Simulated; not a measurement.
Stretching the C1–F2 bond in CH3F (SMILES CF) (multiplicity 1 held, fragments rigid). Energies count from the point at 1.389 Å.
Geometry at that point (charge 0, multiplicity 1):
```
atom    x (Å)    y (Å)    z (Å)
----  -------  -------  -------
C     -0.6265   0.0911   0.0607
F      0.7421  -0.1079  -0.0719
H     -0.9057  -0.0669   1.1034
H     -0.8646   1.1120  -0.2408
H     -1.1493  -0.6208  -0.5795
```

R- and RO- levels are restricted; in cc, def2 and unpolarised 6-31G sets they are followed outwards from rest. U- levels take the lowest unrestricted solution at each point, which mixes spins at long bonds. Active spaces are followed from a long bond inwards. Curves can end on different states.

Cores are frozen in the correlated methods.

Codes used: unnamed code (Gaussian orbitals).

Energies in kcal/mol.

| R (Å) | R-MP2/cc-pVDZ | U-MP2/cc-pVDZ | R-CCSDT/cc-pVDZ | R-CCSDT(Q)/cc-pVDZ | SC-NEVPT2 on CASSCF(6,4)/cc-pVDZ | FIC-MRCISD+Q on CASSCF(6,4)/cc-pVDZ |
|---|---|---|---|---|---|---|
| 1.111 | 59.3 | 59.3 | 59.7 | 59.8 | 64.1 | 59.7 |
| 1.250 | 10.8 | 10.8 | 11.0 | 11.1 | 12.7 | 11.0 |
| 1.389 | 0.0 | 0.0 | 0.0 | 0.0 | 0.0 | 0.0 |
| 1.528 | 6.6 | 6.6 | 6.1 | 6.0 | 3.3 | 6.2 |
| 1.667 | 20.6 | 20.6 | 19.3 | 19.1 | 16.7 | 19.3 |
| 1.876 | 45.9 | 58.9 | 42.4 | 42.1 | 40.8 | 42.4 |
| 2.084 | 70.6 | 89.7 | 63.6 | 63.1 | 63.4 | 63.5 |
| 2.431 | 104.9 | 106.2 | 88.8 | 87.7 | 90.5 | 88.4 |
| 2.779 | 129.9 | 110.9 | 101.8 | 99.6 | 103.5 | 100.3 |
| 3.195 | 148.3 | 112.7 | 107.5 | 103.8 | 111.7 | 105.3 |
| 3.751 | 156.2 | 113.4 | 108.9 | 104.1 | 113.4 | 106.9 |
| 4.446 | 147.9 | 113.7 | 108.9 | 103.8 | 113.7 | 107.3 |

Doubts at one or more of the structures used: a restricted determinant that unrestricted orbitals would lower (R-MP2/cc-pVDZ, R-CCSDT/cc-pVDZ, R-CCSDT(Q)/cc-pVDZ); a spin-contaminated determinant (U-MP2/cc-pVDZ); other coupled-cluster roots lie near (R-CCSDT/cc-pVDZ, R-CCSDT(Q)/cc-pVDZ); T1 above 0.05 (R-CCSDT/cc-pVDZ, R-CCSDT(Q)/cc-pVDZ); active orbitals that take no part (SC-NEVPT2 on CASSCF(6,4)/cc-pVDZ, FIC-MRCISD+Q on CASSCF(6,4)/cc-pVDZ).

The program is a first-principles code.
